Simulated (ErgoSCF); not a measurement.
**BH5S (SMILES [BH3-][SH2+]) at 5 levels**

We compute a comparison of 5 runs (HF/STO-3G, HF/def2-SVP, PBE/6-31G*, PBE0/def2-SVP, BP86/6-311G**) of BH5S. 

Program for the calculation: ErgoSCF 3.8.

### 1 The structure to begin with

BH5S: 7 atoms, total charge 0, spin state singlet. SMILES: `[BH3-][SH2+]`. Geometry: relaxed at PBE0-D4/def2-TZVP.

Bond lengths: B1–S2 1.975 Å, B1–H3 1.207 Å, B1–H4 1.203 Å, B1–H5 1.207 Å, S2–H6 1.346 Å, S2–H7 1.346 Å. Angles: B1–S2–H6 103.7°, B1–S2–H7 103.7°, S2–B1–H3 100.3°, S2–B1–H4 107.0°, S2–B1–H5 100.3°, H6–S2–H7 92.5°, H3–B1–H4 116.2°, H3–B1–H5 113.7°, H4–B1–H5 116.2°.

### 2 The energy at HF/STO-3G (run 1)

ergo.in reads:

```
set_nthreads(1)
tmpdir = "."
scf.use_diagonalization = 1
spin_polarization = 0
basis = "STO-3G"
scf.max_number_of_iterations = 120
scf.output_mulliken_pop = 1
charge = 0
molecule_inline Angstrom
B       -0.525600      -0.461500      -0.504300
S        0.568600       0.977600       0.290900
H       -1.623200       0.036400      -0.431500
H       -0.344400      -1.447600       0.159700
H       -0.075400      -0.482100      -1.624500
H        0.286000       0.903800       1.604900
H        1.775400       0.405500       0.458900
EOF
run "HF"
```

The basis set STO-3G is read from a file made from the Basis Set Exchange's data (not shown).

Launch:

```sh
$ ergo < ergo.in
```

Output:

```text
[...]
INSC SCF_general constructor, number of basis functions: 19
[...]
INSC Energy   1 =       -348.71936699584
[...]
INDE E_LUMO =          0.36668312851
[...]
INSC Energy  15 =       -420.42065311562  ( diff     -0.000000000000284 )
[...]
RESC CONVERGED after  15 iterations.
RESC FINAL ENERGY:       -420.42065311562
[...]
INSC SCF: dipole_moment_x [atomic units] =       1.19921911
INSC SCF: dipole_moment_y [atomic units] =       0.94635878
INSC SCF: dipole_moment_z [atomic units] =       1.14579779
[...]
```

Wall time 1.4 s (1 thread of Arm Neoverse V1, shared host); peak memory 0.26 GiB.

### 3 The energy at HF/def2-SVP (run 2)

geom.xyz reads:

```xyz
7
BH5S
B     -0.525600    -0.461500    -0.504300
S      0.568600     0.977600     0.290900
H     -1.623200     0.036400    -0.431500
H     -0.344400    -1.447600     0.159700
H     -0.075400    -0.482100    -1.624500
H      0.286000     0.903800     1.604900
H      1.775400     0.405500     0.458900
```

job.ego reads:

```
set_nthreads(1)
molecule "geom.xyz"
scf.output_mulliken_pop = 1
scf.max_number_of_iterations = 120
charge = 0
tmpdir = "."
basis = "def2-SVP"
scf.use_diagonalization = 1
run "HF"
```

The basis set def2-SVP is read from a file made from the Basis Set Exchange's data (not shown).

Launch:

```sh
$ ergo < job.ego
```

Output:

```text
[...]
INSC SCF_general constructor, number of basis functions: 57
[...]
INSC Energy   1 =       -159.46544040148
[...]
INDE E_LUMO =          0.12944276862
[...]
INSC Energy  24 =       -424.94001358699  ( diff     -0.000000000001421 )
[...]
RESC CONVERGED after  24 iterations.
RESC FINAL ENERGY:       -424.94001358699
[...]
INSC SCF: dipole_moment_x [atomic units] =       1.08156465
INSC SCF: dipole_moment_y [atomic units] =       0.81336002
INSC SCF: dipole_moment_z [atomic units] =       1.05088405
[...]
```

Run time: 13 s. Hardware: 1 thread of Arm Neoverse V1, shared host; peak memory 0.26 GiB.

Runs 3 to 4 aren't shown in full; the table further down has their settings and results.

### 4 A single-point energy at BP86/6-311G(d,p) (run 5)

molecule.xyz reads:

```xyz
7
BH5S
B     -0.525600    -0.461500    -0.504300
S      0.568600     0.977600     0.290900
H     -1.623200     0.036400    -0.431500
H     -0.344400    -1.447600     0.159700
H     -0.075400    -0.482100    -1.624500
H      0.286000     0.903800     1.604900
H      1.775400     0.405500     0.458900
```

run.inp reads:

```
set_nthreads(1)
molecule "molecule.xyz"
scf.output_mulliken_pop = 1
XC.angint = 41
XC.sparse_mode = 0
tmpdir = "."
scf.use_diagonalization = 1
scf.max_number_of_iterations = 120
charge = 0
basis = "6-311G**"
XC.radint = 1e-11
run "BP86"
```

The basis set 6-311G** is read from a file made from the Basis Set Exchange's data (not shown).

Launch:

```sh
$ ergo run.inp
```

Output:

```text
[...]
INDF Weighted mixed functional:
[...]
INSC Energy   1 =       -192.09418069953
[...]
INDE E_LUMO =         -0.04888858933
[...]
INSC Energy  16 =       -426.07422681778  ( diff     -0.000000000000909 )
[...]
RESC CONVERGED after  16 iterations.
RESC FINAL ENERGY:       -426.07422681778
[...]
INSC SCF: dipole_moment_x [atomic units] =       1.01435401
INSC SCF: dipole_moment_y [atomic units] =       0.74404849
INSC SCF: dipole_moment_z [atomic units] =       0.99385532
[...]
```

Wall time 11 s (1 thread of Arm Neoverse V1, shared host); peak memory 0.26 GiB.

### 5 The series

```tsv
run	level	integration grid	radint	energy (Eh)	dipole moment (D)	wall time
1	HF/STO-3G	–	–	-420.420653	4.85	1.4 s
2	HF/def2-SVP	–	–	-424.940014	4.35	13 s
3	PBE/6-31G* (spherical functions)	Turbo	1e-11	-425.755481	3.99	6.3 s
4	PBE0/def2-SVP	Turbo	1e-11	-425.687293	4.27	15 s
5	BP86/6-311G**	Turbo	1e-11	-426.074227	4.07	11 s
```

### 6 Outcome

| quantity | value |
| --- | --- |
| run 5: total energy | -426.07423 Eh |
| run 5: dipole moment | 4.07 D |

What this shows: The dipole moment (its size) runs from 3.99 D (PBE/6-31G*) to 4.85 D (HF/STO-3G). The two ends differ in method and basis. Totals of different functionals can't be ranked against each other. In run 1 the basis is minimal, so the values are rough. All runs together took 46 s, the longest 15 s.
